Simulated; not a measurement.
**C3H8O2 (1,3-propanediol) at MP2/def2-SVP**

What is the energy change on altering one bond length of C3H8O2 (1,3-propanediol) at MP2/def2-SVP? 

Program for the calculation: unnamed code.

30 further runs of the same task are left out: 30 set aside as unsound or not needed. Runs told in other sessions of the task aren't counted.

### 1 The molecule

The species is C3H8O2 (13 atoms), meant as a singlet with charge 0. SMILES: `OCCCO`. Geometry: relaxed at PBE0-D4/def2-TZVP. This is one conformer, not always the lowest.

Bond lengths: O1–C2 1.414 Å, C2–C3 1.517 Å, C3–C4 1.517 Å, C4–O5 1.413 Å, O1–H6 0.961 Å, C2–H7 1.098 Å, C2–H8 1.094 Å, C3–H9 1.095 Å, C3–H10 1.099 Å, C4–H11 1.097 Å, C4–H12 1.094 Å, O5–H13 0.960 Å. Some angles: O1–C2–C3 113.3°, C2–C3–C4 113.0°, C3–C4–O5 112.8°, O1–C2–H7 110.9°, O1–C2–H8 105.5°, C3–C2–H7 109.9°, C3–C2–H8 110.0°, C2–O1–H6 108.2°, C2–C3–H9 109.3°, C2–C3–H10 109.2°.

### 2 The energy at MP2/def2-SVP

The input, run.yaml:

```yaml
crystal:
  periodic: [false, false, false]
  atoms:
    - symbol: O
      position_ang: [-1.700630, -0.003470, 1.174870]
    - symbol: C
      position_ang: [-0.319630, -0.261510, 1.337730]
    - symbol: C
      position_ang: [0.526130, 0.253050, 0.188020]
    - symbol: C
      position_ang: [0.198030, -0.412790, -1.135130]
    - symbol: O
      position_ang: [1.011020, 0.045840, -2.196220]
    - symbol: H
      position_ang: [-1.833810, 0.947480, 1.200030]
    - symbol: H
      position_ang: [0.046680, 0.152680, 2.286240]
    - symbol: H
      position_ang: [-0.231950, -1.349500, 1.408190]
    - symbol: H
      position_ang: [1.584880, 0.091560, 0.416950]
    - symbol: H
      position_ang: [0.389740, 1.340160, 0.097900]
    - symbol: H
      position_ang: [-0.866850, -0.287680, -1.364810]
    - symbol: H
      position_ang: [0.386640, -1.487450, -1.061070]
    - symbol: H
      position_ang: [0.809710, 0.971640, -2.352680]
basis:
  gaussian:
    orbitals: def2-SVP
correlation:
  method: mp2
  frozen_orbitals: {C: 1, H: 0, O: 1}
accuracy: high
```

Started as:

```
$ dft run run.yaml --threads 1 --pin off --max-ram 3480MiB --events-out events.jsonl --progress --plain --runs-dir runs
```

The program printed:

```text
Warning: RAYON_NUM_THREADS=1 ignored (pool sized by the plan → 1); use --threads N
Functional definition: HF
  name "HF"
  exchange = exact_x
  correlation = 0
2729 factors; integrals over basis functions are off by at most 3.7e-9 eV
mean field evaluation 1: about -7282.7246 eV, gradient 3.9e1 eV
mean field evaluation 2: about -7282.7308 eV, gradient 3.9e1 eV
mean field evaluation 4: about -7286.2225 eV, gradient 4.0e0 eV
mean field evaluation 8: about -7286.2674 eV, gradient 1.3e-4 eV
mean field -7286.26741686 eV, -267.7653887602 hartree, gradient 2.2e-8 eV, S^2 0.000000; 0 other end points of the search recorded, 0 dependent functions left out
5 core orbitals not correlated: weight in the atoms' cores, before any rotation towards them, 1.000 or more for the frozen orbitals, at most 0.000 for the correlated occupied ones
reference -7286.26741686 eV, -267.7653887602 hartree; 16, 16 occupied and 89, 89 virtual orbitals, 2729 factors
second order -21.77816935 eV of doubles, -0.00000000 eV of singles
Total energy: -7308.04558621 eV, -268.5657217219 hartree
```

Wall time 6.3 s (1 thread of Arm Neoverse V1, shared host); peak memory 0.37 GiB.

### 3 The distorted shape

The input, job.yaml:

```yaml
crystal:
  periodic: [false, false, false]
  atoms:
    - {symbol: O, position_ang: [-2.715568, -0.620958, 2.554557]}
    - {symbol: C, position_ang: [-1.334568, -0.878998, 2.717417]}
    - {symbol: C, position_ang: [0.526130, 0.253050, 0.188020]}
    - {symbol: C, position_ang: [0.198030, -0.412790, -1.135130]}
    - {symbol: O, position_ang: [1.011020, 0.045840, -2.196220]}
    - {symbol: H, position_ang: [-2.848748, 0.329992, 2.579717]}
    - {symbol: H, position_ang: [-0.968258, -0.464808, 3.665927]}
    - {symbol: H, position_ang: [-1.246888, -1.966988, 2.787877]}
    - {symbol: H, position_ang: [1.584880, 0.091560, 0.416950]}
    - {symbol: H, position_ang: [0.389740, 1.340160, 0.097900]}
    - {symbol: H, position_ang: [-0.866850, -0.287680, -1.364810]}
    - {symbol: H, position_ang: [0.386640, -1.487450, -1.061070]}
    - {symbol: H, position_ang: [0.809710, 0.971640, -2.352680]}
basis:
  gaussian: {orbitals: def2-SVP}
correlation: {method: mp2, frozen_orbitals: {C: 1, H: 0, O: 1}}
accuracy: high
```

Started as:

```
$ dft run job.yaml --threads 1 --pin off --max-ram 3480MiB --events-out events.jsonl --progress --plain --runs-dir runs
```

The program printed:

```text
Warning: RAYON_NUM_THREADS=1 ignored (pool sized by the plan → 1); use --threads N
[... 4 set-up lines as earlier in the session ...]
2646 factors; integrals over basis functions are off by at most 6.5e-8 eV
mean field evaluation 1: about -7273.6923 eV, gradient 4.4e1 eV
mean field evaluation 2: about -7273.6973 eV, gradient 4.4e1 eV
mean field evaluation 4: about -7279.3218 eV, gradient 8.7e0 eV
mean field evaluation 8: about -7279.6520 eV, gradient 5.6e-1 eV
mean field -7279.65354642 eV, -267.5223335044 hartree, gradient 2.1e-8 eV, S^2 0.000000; 0 other end points of the search recorded, 0 dependent functions left out; unrestricted orbitals would lower it
mean field evaluation 16: about -7280.6086 eV, gradient 6.2e0 eV
unrestricted determinant -7282.77186592 eV, -267.6369296324 hartree, S^2 0.9864
5 core orbitals not correlated: weight in the atoms' cores, before any rotation towards them, 1.000 or more for the frozen orbitals, at most 0.000 for the correlated occupied ones
reference -7279.65354642 eV, -267.5223335044 hartree; 16, 16 occupied and 89, 89 virtual orbitals, 2646 factors
second order -23.21796272 eV of doubles, -0.00000000 eV of singles
Total energy: -7302.87150914 eV, -268.3755778966 hartree
```

Run time: 7.8 s. Hardware: 1 thread of Arm Neoverse V1, shared host; peak memory 0.38 GiB.

### 4 Summary of results

At MP2/def2-SVP, 5 core orbitals frozen:

| quantity | value |
| --- | --- |
| first shape: total energy | -268.56572 Eh |
| first shape: correlation energy (5 core orbitals frozen) | -800.3 mEh |
| distorted shape: total energy | -268.37558 Eh |
| distorted shape: correlation energy (5 core orbitals frozen) | -853.2 mEh |
| energy change with the C2–C3 bond stretched from 1.517 to 3.338 Å | 5.174 eV |

One bond (distorted shape) is far stretched, which a spin-restricted single reference describes badly; perturbation theory on it can break down and give far too much correlation. With the C2–C3 bond stretched from 1.517 to 3.338 Å the energy rises by 5.17 eV (119 kcal/mol). The first shape isn't relaxed at this level, so the change isn't measured from a minimum. A restricted reference can't describe the breaking bond well at this length. The restricted solution (distorted shape) is unstable to spin breaking: an unrestricted one lies lower.
